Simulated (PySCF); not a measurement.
C3H2ClNS.
SMILES with atom numbers: `[Cl:1][c:2]1[cH:3][n:4][s:5][cH:6]1`

Definitions: NICS(0) = −σiso at the ring centroid; NICS(1) = −σiso and NICS(1)zz = −σzz at ±1 Å along the ring normal z. Level: GIAO PBE0/pcSseg-1 (PySCF, non-relativistic, gas phase) on the GFN2-xTB geometry, one conformer.

Ring bond lengths (Å), with Mayer bond orders in brackets: C2–C3 1.414 (1.20), C3–N4 1.303 (1.60), N4–S5 1.629 (1.19), S5–C6 1.709 (1.19), C6–C2 1.369 (1.48).

Q: Give the NICS values of each ring in ppm.

A: 
```tsv
ring	type	NICS(0)	NICS(1), two faces	NICS(1)zz, two faces	rms pucker (Å)	centre to ring atoms, mean (Å)
C2–C3–N4–S5–C6	5-membered ring with N and S; formal bonds all aromatic	-13.1	-11.7 / -11.7	-28.5 / -28.5	0.00	1.26
```

Q: What do they say, and how far can they be read as aromaticity?

A: 
- C2–C3–N4–S5–C6: mean NICS(1)zz -28.5 ppm, shielded. The ring is flat and has no four-coordinate atom; by the NICS criterion it is aromatic.

Q: List the ring angles and the Hirshfeld charges of the ring atoms.

A: 
- C2–C3–N4–S5–C6: C2 110.4° (-0.018 e), C3 115.1° (-0.006 e), N4 111.5° (-0.190 e), S5 94.2° (+0.192 e), C6 108.8° (-0.088 e); sum 540.0° against 540° for a flat convex ring.

Q: What are the shieldings of the ring atoms and their hydrogens in the same run (means over atoms taken as equivalent)?

A: 
| atoms | environment | σ isotropic (ppm) | principal values of the symmetric part, first atom (ppm) |
| --- | --- | --- | --- |
| C2 | aromatic C–Cl carbon | 52.4 | -22.6, 69.2, 110.7 |
| C3 | aromatic CH next to a ring nitrogen | 27.1 | -51.6, 20.9, 112.2 |
| N4 | pyridine-type nitrogen | -78.6 | -346.0, -132.0, 242.2 |
| S5 | ring sulfur | 117.9 | -74.7, 189.4, 239.0 |
| C6 | aromatic CH next to a ring sulfur | 33.7 | -60.8, 22.1, 139.7 |
| H on C3 | aromatic hydrogen | 23.37 | 19.7, 24.1, 26.4 |
| H on C6 | aromatic hydrogen | 23.46 | 21.7, 22.5, 26.2 |

Hardware: one thread of an Arm Neoverse V1 (shared host). Cost: 9.5 s of wall time, 0.58 GiB resident at most. This is the whole shielding run at PBE0/pcSseg-1, SCF included.
